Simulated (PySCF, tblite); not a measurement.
# C₃H₈N₂: protonation, NMR shifts, part 3 of 4

tblite 0.8.0 and PySCF 2.14.0. Atoms count from 0.

## (16) NMR shifts (C3H9N2+): GIAO PBE0/pcSseg-1

Job settings and geometry (Å):

```
{"job": {"kind": "nmr", "xc": "PBE0", "basis": "pcSseg-1", "pop": false}, "charge": 1, "multiplicity": 1}
C      0.379394     0.999227    -0.373256
C      1.297136    -0.166651     0.055935
N      0.321406    -1.296458     0.421966
N     -0.926384    -0.947799    -0.245579
C     -1.041425     0.510896    -0.048193
H      0.487356     1.181202    -1.443989
H      0.625380     1.918416     0.161470
H      1.930207    -0.536495    -0.749871
H      1.904779     0.033618     0.939034
H      0.236400    -1.366299     1.448502
H     -1.680255    -1.483510     0.187647
H     -1.793073     0.887918    -0.744171
H     -1.339784     0.777823     0.976553
H      0.638189    -2.206706     0.069189
```

Method: GIAO PBE0/pcSseg-1 NMR shielding, non-relativistic, gas phase.

The log of the run:

```text
coarse grid: 10968 points
cycle   1  E = -228.5834842503  dE =  7.943e-01  |g| = 4.273e-01  |ddm| = 3.107e+00
cycle   2  E = -228.5659598915  dE =  1.752e-02  |g| = 5.533e-01  |ddm| = 8.477e-01
cycle   3  E = -228.6289156635  dE = -6.296e-02  |g| = 5.714e-02  |ddm| = 3.806e-01
cycle   4  E = -228.6294505214  dE = -5.349e-04  |g| = 2.097e-02  |ddm| = 5.379e-02
cycle   5  E = -228.6295327179  dE = -8.220e-05  |g| = 7.531e-03  |ddm| = 1.842e-02
cycle   6  E = -228.6295444371  dE = -1.172e-05  |g| = 1.198e-03  |ddm| = 5.616e-03
cycle   7  E = -228.6295447159  dE = -2.789e-07  |g| = 4.542e-04  |ddm| = 1.336e-03
final grid: 103960 points
cycle   8  E = -228.6549994667  dE = -3.091e-05  |g| = 8.234e-03  |ddm| = 2.203e-02
cycle   9  E = -228.6549938483  dE =  5.618e-06  |g| = 9.735e-03  |ddm| = 1.297e-02
cycle  10  E = -228.6550159503  dE = -2.210e-05  |g| = 5.224e-04  |ddm| = 7.067e-03
cycle  11  E = -228.6550159969  dE = -4.653e-08  |g| = 2.112e-04  |ddm| = 4.935e-04
cycle  12  E = -228.6550160057  dE = -8.815e-09  |g| = 4.532e-05  |ddm| = 1.481e-04
cycle  13  E = -228.6550160061  dE = -3.998e-10  |g| = 1.322e-05  |ddm| = 3.338e-05
converged SCF energy = -228.6550160061

GIAO shielding tensors (ppm)
atom      isotropic    diamagn.    paramagn.     s11        s22        s33       span
  0 C      158.795     247.384     -88.589    128.633    171.708    176.044     47.410
  1 C      129.082     246.977    -117.896     81.526    129.211    176.508     94.982
  2 N      159.179     320.491    -161.312    104.540    159.544    213.453    108.913
  3 N      133.890     316.670    -182.780     64.581    109.819    227.269    162.688
  4 C      133.390     246.479    -113.089    104.212    127.230    168.727     64.515
  5 H       28.457      28.386       0.072     23.392     25.920     36.059     12.667
  6 H       28.786      28.195       0.590     24.218     25.754     36.385     12.168
  7 H       27.449      28.023      -0.573     22.301     25.832     34.216     11.915
  8 H       27.614      28.221      -0.607     22.763     26.071     34.008     11.246
  9 H       25.966      29.670      -3.704     18.712     23.128     36.058     17.346
 10 H       26.859      30.523      -3.664     19.433     25.565     35.578     16.145
 11 H       27.247      27.674      -0.427     23.130     24.451     34.160     11.031
 12 H       28.192      29.700      -1.508     23.017     26.431     35.128     12.110
 13 H       25.336      28.214      -2.878     18.502     21.636     35.871     17.369
```

Run time: 12 s. Hardware: 1 thread of Intel Xeon 6975P-C, shared host; peak memory 0.63 GiB.

No reference compound was run at this level, so shieldings alone are listed. Atoms listed in one row are averaged.

```
   atoms                            environment  σ (ppm)
      C1             carbon bonded to C, N, 2 H    129.1
      C4             carbon bonded to C, N, 2 H    133.4
      C0              carbon bonded to 2 C, 2 H    158.8
 H9, H13  hydrogen on a nitrogen bonded to C, N    25.65
     H10  hydrogen on a nitrogen bonded to C, N    26.86
  H7, H8    hydrogen on a carbon bonded to C, N    27.53
H11, H12    hydrogen on a carbon bonded to C, N    27.72
  H5, H6     hydrogen on a carbon bonded to 2 C    28.62
      N3             nitrogen bonded to C, N, H    133.9
      N2           nitrogen bonded to C, N, 2 H    159.2
```

Ring of atoms C0, C1, N2, N3, C4: NICS(0) -9.7, NICS(1) -4.4, NICS(1)zz -7.0 ppm (means of both faces).

## (17) Spectra of the species

Job settings and geometry (Å):

```
{"job": {"kind": "pa", "geom": {"xc": "B3LYP", "basis": "6-31G*", "grid": 1}, "hess": 1, "level": {"xc": "B3LYP", "basis": "def2-TZVP", "d3": "d3bj", "solvents": ["chloroform"]}, "spectra": true}, "charge": 0, "multiplicity": 1}
C      0.485066     0.948379    -0.197857
C      1.192361    -0.430023    -0.002924
N      0.134396    -1.384597     0.370651
N     -0.965963    -0.883103    -0.421280
C     -1.015024     0.566855    -0.165292
H      0.764857     1.405159    -1.151805
H      0.731351     1.658786     0.597427
H      1.639630    -0.767556    -0.942191
H      1.967554    -0.420061     0.768684
H     -0.072811    -1.202464     1.365463
H     -1.813175    -1.373406    -0.143617
H     -1.608782     1.070951    -0.934644
H     -1.449645     0.813504     0.821570
```

The log of the run:

```text
nmr C1CNNC1 +0: GIAO PBE0/pcSseg-1 NMR shielding, non-relativistic, gas phase
nmr C1CN[NH2+]C1 +1: GIAO PBE0/pcSseg-1 NMR shielding, non-relativistic, gas phase
```

It took 22 s on 1 thread of Intel Xeon 6975P-C, shared host; peak memory 0.63 GiB.

This step only lists the spectra that were run on the species above.

## (18) Single point (C₃H₈N₂): BHandHLYP/ma-def2-SVP

Geometry: B3LYP/6-31G*.

Settings changed since step 17:

```diff
@@ -1,2 +1,2 @@
-{"job": {"kind": "pa", "geom": {"xc": "B3LYP", "basis": "6-31G*", "grid": 1}, "hess": 1, "level": {"xc": "B3LYP", "basis": "def2-TZVP", "d3": "d3bj", "solvents": ["chloroform"]}, "spectra": true}, "charge": 0, "multiplicity": 1}
+{"job": {"kind": "sp", "xc": "BHandHLYP", "basis": "ma-def2-SVP", "grid": 2, "scf": {"diis_space": 4}}, "charge": 0, "multiplicity": 1}
 C      0.485066     0.948379    -0.197857
```

The log of the run:

```text
final grid: 98584 points
cycle   1  E = -228.2568680351  dE =  5.886e-01  |g| = 2.882e-01  |ddm| = 3.917e+00
cycle   2  E = -228.2772587666  dE = -2.039e-02  |g| = 1.188e-01  |ddm| = 1.410e+00
cycle   3  E = -228.2801522216  dE = -2.893e-03  |g| = 4.754e-02  |ddm| = 5.237e-01
cycle   4  E = -228.2806574033  dE = -5.052e-04  |g| = 1.384e-02  |ddm| = 1.032e-01
cycle   5  E = -228.2807020786  dE = -4.468e-05  |g| = 3.271e-03  |ddm| = 2.863e-02
cycle   6  E = -228.2807044685  dE = -2.390e-06  |g| = 1.306e-03  |ddm| = 5.309e-03
cycle   7  E = -228.2807049049  dE = -4.365e-07  |g| = 2.934e-04  |ddm| = 3.538e-03
cycle   8  E = -228.2807049412  dE = -3.630e-08  |g| = 1.284e-04  |ddm| = 1.219e-03
cycle   9  E = -228.2807049463  dE = -5.075e-09  |g| = 6.602e-05  |ddm| = 4.923e-04
converged SCF energy = -228.2807049463
```

It took 6.3 s on 1 thread of Intel Xeon 6975P-C, shared host; peak memory 0.56 GiB.

## (19) Single point (C3H9N2+): BHandHLYP/ma-def2-SVP

Geometry: B3LYP/6-31G*.

Job settings and geometry (Å):

```
{"job": {"kind": "sp", "xc": "BHandHLYP", "basis": "ma-def2-SVP", "grid": 2, "scf": {"diis_space": 4}}, "charge": 1, "multiplicity": 1}
C      0.379394     0.999227    -0.373256
C      1.297136    -0.166651     0.055935
N      0.321406    -1.296458     0.421966
N     -0.926384    -0.947799    -0.245579
C     -1.041425     0.510896    -0.048193
H      0.487356     1.181202    -1.443989
H      0.625380     1.918416     0.161470
H      1.930207    -0.536495    -0.749871
H      1.904779     0.033618     0.939034
H      0.236400    -1.366299     1.448502
H     -1.680255    -1.483510     0.187647
H     -1.793073     0.887918    -0.744171
H     -1.339784     0.777823     0.976553
H      0.638189    -2.206706     0.069189
```

The log of the run:

```text
final grid: 103960 points
cycle   1  E = -228.5867242486  dE =  9.336e-01  |g| = 4.682e-01  |ddm| = 3.946e+00
cycle   2  E = -228.6080018239  dE = -2.128e-02  |g| = 4.389e-01  |ddm| = 1.403e+00
cycle   3  E = -228.6477601368  dE = -3.976e-02  |g| = 4.823e-02  |ddm| = 4.701e-01
cycle   4  E = -228.6482360805  dE = -4.759e-04  |g| = 1.732e-02  |ddm| = 8.622e-02
cycle   5  E = -228.6482995981  dE = -6.352e-05  |g| = 5.934e-03  |ddm| = 2.657e-02
cycle   6  E = -228.6483071129  dE = -7.515e-06  |g| = 1.569e-03  |ddm| = 1.321e-02
cycle   7  E = -228.6483076969  dE = -5.840e-07  |g| = 4.941e-04  |ddm| = 5.360e-03
cycle   8  E = -228.6483077520  dE = -5.509e-08  |g| = 2.373e-04  |ddm| = 8.824e-04
cycle   9  E = -228.6483077651  dE = -1.312e-08  |g| = 8.133e-05  |ddm| = 3.356e-04
cycle  10  E = -228.6483077667  dE = -1.577e-09  |g| = 3.502e-05  |ddm| = 1.302e-04
converged SCF energy = -228.6483077667
```

Run time: 7.6 s. Hardware: 1 thread of Intel Xeon 6975P-C, shared host; peak memory 0.57 GiB.

## (20) Protonation: BHandHLYP/ma-def2-SVP

This step combines the energies above: geometries from B3LYP/6-31G*, zero-point and thermal terms from B3LYP/6-31G*.

Job settings and geometry (Å):

```
{"job": {"kind": "pa", "geom": {"xc": "B3LYP", "basis": "6-31G*", "grid": 1}, "hess": 1, "level": {"xc": "BHandHLYP", "basis": "ma-def2-SVP", "scf": {"diis_space": 4}}}, "charge": 0, "multiplicity": 1}
C      0.485066     0.948379    -0.197857
C      1.192361    -0.430023    -0.002924
N      0.134396    -1.384597     0.370651
N     -0.965963    -0.883103    -0.421280
C     -1.015024     0.566855    -0.165292
H      0.764857     1.405159    -1.151805
H      0.731351     1.658786     0.597427
H      1.639630    -0.767556    -0.942191
H      1.967554    -0.420061     0.768684
H     -0.072811    -1.202464     1.365463
H     -1.813175    -1.373406    -0.143617
H     -1.608782     1.070951    -0.934644
H     -1.449645     0.813504     0.821570
```

Output (the driver's rows laid out field by field):

```text
protonation site by site, BHandHLYP/ma-def2-SVP // B3LYP/6-31G*

row 1
  formula                 C3H9N2
  charge                  1
  multiplicity            1
  smiles                  C1CN[NH2+]C1
  kept                    yes
  pieces                  1
  point_group             C1
  atom                    2
  element                 N
  electronic              965.14
  enthalpy                931.55
  free_energy             902.3
  share_gas               1.0
```

Run time: 14 s. Hardware: 1 thread of Intel Xeon 6975P-C, shared host; peak memory 0.57 GiB.

Energy given off on adding a proton (kJ/mol, gas phase, 298 K for the thermal columns):

```
site       product  electronic  enthalpy  free energy
  N2  C1CN[NH2+]C1       965.1     931.5        902.3
```

## (21) Single point (C3H8N2): TPSS-D3(BJ)/def2-SVP

Geometry: B3LYP/6-31G*.

Settings changed since step 20:

```diff
@@ -1,2 +1,2 @@
-{"job": {"kind": "pa", "geom": {"xc": "B3LYP", "basis": "6-31G*", "grid": 1}, "hess": 1, "level": {"xc": "BHandHLYP", "basis": "ma-def2-SVP", "scf": {"diis_space": 4}}}, "charge": 0, "multiplicity": 1}
+{"job": {"kind": "sp", "xc": "TPSS", "basis": "def2-SVP", "d3": "d3bj", "grid": 3}, "charge": 0, "multiplicity": 1}
 C      0.485066     0.948379    -0.197857
```

The log of the run:

```text
coarse grid: 45560 points
cycle   1  E = -228.4258914325  dE =  3.070e-01  |g| = 3.918e-01  |ddm| = 3.677e+00
cycle   2  E = -228.3995045983  dE =  2.639e-02  |g| = 5.118e-01  |ddm| = 1.333e+00
cycle   3  E = -228.4674855215  dE = -6.798e-02  |g| = 8.416e-02  |ddm| = 8.195e-01
cycle   4  E = -228.4688804238  dE = -1.395e-03  |g| = 2.382e-02  |ddm| = 1.183e-01
cycle   5  E = -228.4689825674  dE = -1.021e-04  |g| = 1.090e-02  |ddm| = 3.644e-02
cycle   6  E = -228.4690093548  dE = -2.679e-05  |g| = 1.255e-03  |ddm| = 1.235e-02
cycle   7  E = -228.4690097114  dE = -3.566e-07  |g| = 5.650e-04  |ddm| = 2.670e-03
final grid: 148624 points
cycle   8  E = -228.4690986580  dE =  1.114e-07  |g| = 1.037e-03  |ddm| = 2.986e-03
cycle   9  E = -228.4690980539  dE =  6.041e-07  |g| = 1.959e-03  |ddm| = 2.911e-03
cycle  10  E = -228.4690988968  dE = -8.428e-07  |g| = 6.730e-05  |ddm| = 1.893e-03
cycle  11  E = -228.4690988979  dE = -1.101e-09  |g| = 8.313e-06  |ddm| = 7.171e-05
converged SCF energy = -228.4690988979
```

It took 13 s on 1 thread of Intel Xeon 6975P-C, shared host; peak memory 0.47 GiB.

## (22) Single point (C₃H₉N₂+): TPSS-D3(BJ)/def2-SVP

Geometry: B3LYP/6-31G*.

Job settings and geometry (Å):

```
{"job": {"kind": "sp", "xc": "TPSS", "basis": "def2-SVP", "d3": "d3bj", "grid": 3}, "charge": 1, "multiplicity": 1}
C      0.379394     0.999227    -0.373256
C      1.297136    -0.166651     0.055935
N      0.321406    -1.296458     0.421966
N     -0.926384    -0.947799    -0.245579
C     -1.041425     0.510896    -0.048193
H      0.487356     1.181202    -1.443989
H      0.625380     1.918416     0.161470
H      1.930207    -0.536495    -0.749871
H      1.904779     0.033618     0.939034
H      0.236400    -1.366299     1.448502
H     -1.680255    -1.483510     0.187647
H     -1.793073     0.887918    -0.744171
H     -1.339784     0.777823     0.976553
H      0.638189    -2.206706     0.069189
```

The log of the run:

```text
coarse grid: 48032 points
cycle   1  E = -228.7932325098  dE =  5.721e-01  |g| = 4.291e-01  |ddm| = 3.674e+00
cycle   2  E = -228.7361545734  dE =  5.708e-02  |g| = 6.728e-01  |ddm| = 1.224e+00
cycle   3  E = -228.8400589203  dE = -1.039e-01  |g| = 8.844e-02  |ddm| = 6.623e-01
cycle   4  E = -228.8414843870  dE = -1.425e-03  |g| = 3.300e-02  |ddm| = 1.106e-01
cycle   5  E = -228.8417137817  dE = -2.294e-04  |g| = 1.111e-02  |ddm| = 3.772e-02
cycle   6  E = -228.8417415945  dE = -2.781e-05  |g| = 2.066e-03  |ddm| = 1.184e-02
cycle   7  E = -228.8417425128  dE = -9.184e-07  |g| = 6.838e-04  |ddm| = 2.787e-03
final grid: 158432 points
cycle   8  E = -228.8418343989  dE =  1.102e-07  |g| = 1.165e-03  |ddm| = 2.996e-03
cycle   9  E = -228.8418339146  dE =  4.843e-07  |g| = 1.875e-03  |ddm| = 2.764e-03
cycle  10  E = -228.8418347052  dE = -7.906e-07  |g| = 1.031e-04  |ddm| = 1.716e-03
cycle  11  E = -228.8418347076  dE = -2.440e-09  |g| = 1.400e-05  |ddm| = 9.788e-05
converged SCF energy = -228.8418347076
```

It took 15 s on 1 thread of Intel Xeon 6975P-C, shared host; peak memory 0.48 GiB.

## (23) Single point (C₃H₈N₂): TPSS-D3(BJ)/def2-SVP in water

Geometry: B3LYP/6-31G*.

Job settings and geometry (Å):

```
{"job": {"kind": "sp", "xc": "TPSS", "basis": "def2-SVP", "d3": "d3bj", "grid": 3, "solvent": "water"}, "charge": 0, "multiplicity": 1}
C      0.485066     0.948379    -0.197857
C      1.192361    -0.430023    -0.002924
N      0.134396    -1.384597     0.370651
N     -0.965963    -0.883103    -0.421280
C     -1.015024     0.566855    -0.165292
H      0.764857     1.405159    -1.151805
H      0.731351     1.658786     0.597427
H      1.639630    -0.767556    -0.942191
H      1.967554    -0.420061     0.768684
H     -0.072811    -1.202464     1.365463
H     -1.813175    -1.373406    -0.143617
H     -1.608782     1.070951    -0.934644
H     -1.449645     0.813504     0.821570
```

The log of the run:

```text
final grid: 148624 points
cycle   1  E = -228.4778427567  dE = -8.416e-04  |g| = 4.062e-02  |ddm| = 2.447e-01
cycle   2  E = -228.4774028240  dE =  4.399e-04  |g| = 6.045e-02  |ddm| = 1.298e-01
cycle   3  E = -228.4782342654  dE = -8.314e-04  |g| = 5.704e-03  |ddm| = 7.631e-02
cycle   4  E = -228.4782416088  dE = -7.343e-06  |g| = 1.059e-03  |ddm| = 9.231e-03
cycle   5  E = -228.4782418523  dE = -2.435e-07  |g| = 3.692e-04  |ddm| = 1.325e-03
cycle   6  E = -228.4782418824  dE = -3.012e-08  |g| = 1.004e-04  |ddm| = 3.860e-04
cycle   7  E = -228.4782418844  dE = -1.958e-09  |g| = 2.908e-05  |ddm| = 1.062e-04
converged SCF energy = -228.4782418844
```

It took 10 s on 1 thread of Intel Xeon 6975P-C, shared host; peak memory 0.62 GiB.

## (24) Single point (C₃H₉N₂+): TPSS-D3(BJ)/def2-SVP in water

Geometry: B3LYP/6-31G*.

Job settings and geometry (Å):

```
{"job": {"kind": "sp", "xc": "TPSS", "basis": "def2-SVP", "d3": "d3bj", "grid": 3, "solvent": "water"}, "charge": 1, "multiplicity": 1}
C      0.379394     0.999227    -0.373256
C      1.297136    -0.166651     0.055935
N      0.321406    -1.296458     0.421966
N     -0.926384    -0.947799    -0.245579
C     -1.041425     0.510896    -0.048193
H      0.487356     1.181202    -1.443989
H      0.625380     1.918416     0.161470
H      1.930207    -0.536495    -0.749871
H      1.904779     0.033618     0.939034
H      0.236400    -1.366299     1.448502
H     -1.680255    -1.483510     0.187647
H     -1.793073     0.887918    -0.744171
H     -1.339784     0.777823     0.976553
H      0.638189    -2.206706     0.069189
```

The log of the run:

```text
final grid: 158432 points
cycle   1  E = -228.9460912134  dE = -2.015e-03  |g| = 4.081e-02  |ddm| = 2.994e-01
cycle   2  E = -228.9455818064  dE =  5.094e-04  |g| = 6.604e-02  |ddm| = 9.984e-02
cycle   3  E = -228.9465109770  dE = -9.292e-04  |g| = 7.099e-03  |ddm| = 5.254e-02
cycle   4  E = -228.9465215894  dE = -1.061e-05  |g| = 1.801e-03  |ddm| = 9.498e-03
cycle   5  E = -228.9465222802  dE = -6.909e-07  |g| = 5.300e-04  |ddm| = 1.880e-03
cycle   6  E = -228.9465223461  dE = -6.586e-08  |g| = 9.600e-05  |ddm| = 5.724e-04
cycle   7  E = -228.9465223479  dE = -1.778e-09  |g| = 4.438e-05  |ddm| = 1.230e-04
converged SCF energy = -228.9465223479
```

Run time: 12 s. Hardware: 1 thread of Intel Xeon 6975P-C, shared host; peak memory 0.63 GiB.

## (25) Protonation: TPSS-D3(BJ)/def2-SVP

This step combines the energies above: geometries from B3LYP/6-31G*, zero-point and thermal terms from B3LYP/6-31G*.

Job settings and geometry (Å):

```
{"job": {"kind": "pa", "geom": {"xc": "B3LYP", "basis": "6-31G*", "grid": 1}, "hess": 1, "level": {"xc": "TPSS", "basis": "def2-SVP", "d3": "d3bj", "grid": 3, "solvents": ["water"]}}, "charge": 0, "multiplicity": 1}
C      0.485066     0.948379    -0.197857
C      1.192361    -0.430023    -0.002924
N      0.134396    -1.384597     0.370651
N     -0.965963    -0.883103    -0.421280
C     -1.015024     0.566855    -0.165292
H      0.764857     1.405159    -1.151805
H      0.731351     1.658786     0.597427
H      1.639630    -0.767556    -0.942191
H      1.967554    -0.420061     0.768684
H     -0.072811    -1.202464     1.365463
H     -1.813175    -1.373406    -0.143617
H     -1.608782     1.070951    -0.934644
H     -1.449645     0.813504     0.821570
```

Output (the driver's rows laid out field by field):

```text
protonation site by site, TPSS-D3(BJ)/def2-SVP // B3LYP/6-31G*

row 1
  formula                 C3H9N2
  charge                  1
  multiplicity            1
  smiles                  C1CN[NH2+]C1
  kept                    yes
  pieces                  1
  point_group             C1
  atom                    2
  element                 N
  electronic              978.62
  enthalpy                945.02
  free_energy             915.77
  solution                water 1166.62
  share_gas               1.0
  share_solution          water 1.0
```

Wall time 50 s (1 thread of Intel Xeon 6975P-C, shared host); peak memory 0.62 GiB.

Energy given off on adding a proton (kJ/mol, gas phase, 298 K for the thermal columns):

```
site       product  electronic  enthalpy  free energy
  N2  C1CN[NH2+]C1       978.6     945.0        915.8
```

Free energies in a continuum (kJ/mol, same sign; the bare proton is left unsolvated, so these are no solution acidities or basicities): water: N2 1166.6.

(Part 3 of 4 ends here.)
